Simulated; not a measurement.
A made-up structure of C3H6N (charge +1), closed shell:

```json
{"atom": "C1", "x (Å)": "0.9718", "y (Å)": "-0.8664", "z (Å)": "0.8463"}
{"atom": "C2", "x (Å)": "-0.5724", "y (Å)": "0.4007", "z (Å)": "-0.4961"}
{"atom": "C3", "x (Å)": "-0.1511", "y (Å)": "-0.7651", "z (Å)": "-0.1126"}
{"atom": "N4", "x (Å)": "-1.0220", "y (Å)": "1.5438", "z (Å)": "-0.9033"}
{"atom": "H5", "x (Å)": "-0.6393", "y (Å)": "1.9917", "z (Å)": "-1.7360"}
{"atom": "H6", "x (Å)": "-1.7736", "y (Å)": "2.0199", "z (Å)": "-0.4045"}
{"atom": "H7", "x (Å)": "-0.5458", "y (Å)": "-1.7219", "z (Å)": "-0.4288"}
{"atom": "H8", "x (Å)": "1.7910", "y (Å)": "-1.3969", "z (Å)": "0.4327"}
{"atom": "H9", "x (Å)": "1.3129", "y (Å)": "0.1006", "z (Å)": "1.1146"}
{"atom": "H10", "x (Å)": "0.6822", "y (Å)": "-1.3670", "z (Å)": "1.7346"}
```

It is relaxed with PBE-D4/def2-SVP and then PBE0-D4/def2-TZVP. Atoms count as bonded within 1.22 times the sum of their covalent radii (H–H: 0.88 Å). The end point is not checked to be a true minimum.

(1) Does its bonding change? (Judge from chemistry; the calculation decides.)

Results:

(1) The calculation gives: No: no bond forms or breaks.

Where it ends: The first stage lowers the energy by 0.29 eV in 8 steps. It ends as C₃H₆N ([CH3][CH][C][NH2]), total charge +1:
C1  (1.017, -0.863, 0.885)
C2  (-0.582, 0.422, -0.506)
C3  (-0.112, -0.694, -0.081)
N4  (-1.049, 1.508, -0.925)
H5  (-0.686, 1.956, -1.766)
H6  (-1.812, 1.983, -0.445)
H7  (-0.606, -1.581, -0.483)
H8  (1.800, -1.456, 0.406)
H9  (1.429, 0.088, 1.214)
H10  (0.655, -1.424, 1.749)
(Å)

Labels in which every atom is bracketed show which atoms are joined, not bond orders.

For scale, one of the runs: PBE0-D4/def2-TZVP relaxation, 160 basis functions, launched by `dft run in.yaml --threads 2 --pin off --events-out ev --progress --plain --max-ram 4352MiB`. Hardware: 2 CPU threads of an Arm Neoverse V2, shared host. Wall time about 27 s.
